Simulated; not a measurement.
Born–Oppenheimer molecular dynamics of BH₄NO (7 atoms, charge 0, multiplicity 1). It goes on from the last frame of an earlier run, with new velocities.

The calculation used RKS B3LYP-D4/def2-SVP.

```
ensemble        : NVT, Langevin thermostat
time step       : 1 fs
steps asked     : 250
set temperature : 300 K
friction        : 0.001 /fs
seed            : 223467
```

First frame:

```xyz
7
Properties=species:S:1:pos:R:3
B 0.029 -0.040 -0.108
H 0.001 0.555 0.934
N 1.276 0.030 -0.776
H 1.542 -0.542 -1.581
H 2.030 0.401 -0.185
O -0.962 -0.722 -0.716
H -1.838 -0.849 -0.322
```

Task: What does the run give?

Result: All steps were run.

```
steps done                                               : 250
time covered                                             : 250 fs
mean temperature over the second half                    : 287 K
spread of the potential energy over the second half      : 4.6 meV per atom
mean potential energy of the second half above the start : -0.8 meV per atom
```

A run of 0.25 ps of so small a system gives no equilibrium averages.

Task: What happens to the structure?

Result: The same pairs are bonded in the first frame and the last. Pairs count as bonded within 1.25 times the sum of covalent radii (0.12 Å more for H–H). Another seed would give other details.

Task: How do temperature and energy run in time?

Result: 
```csv
time (fs),T (K),potential energy less start (eV)
0,257,0.000
8,287,-0.028
16,266,-0.008
24,193,0.087
32,244,0.031
40,250,0.021
48,266,0.004
56,288,-0.012
64,127,0.121
72,312,-0.053
80,187,0.079
88,410,-0.128
96,173,0.090
104,280,-0.019
112,241,0.006
120,239,0.016
128,318,-0.048
136,236,0.016
144,311,-0.022
152,224,0.037
160,303,-0.025
168,299,-0.018
176,257,0.017
184,311,-0.013
192,257,0.028
200,258,0.031
208,359,-0.087
216,257,0.010
224,314,-0.019
232,258,0.032
240,343,-0.036
248,298,0.027
```

Run time: 5.8 min on 1 thread of Arm Neoverse V1, with other jobs on the host, peak memory 0.1 GiB.
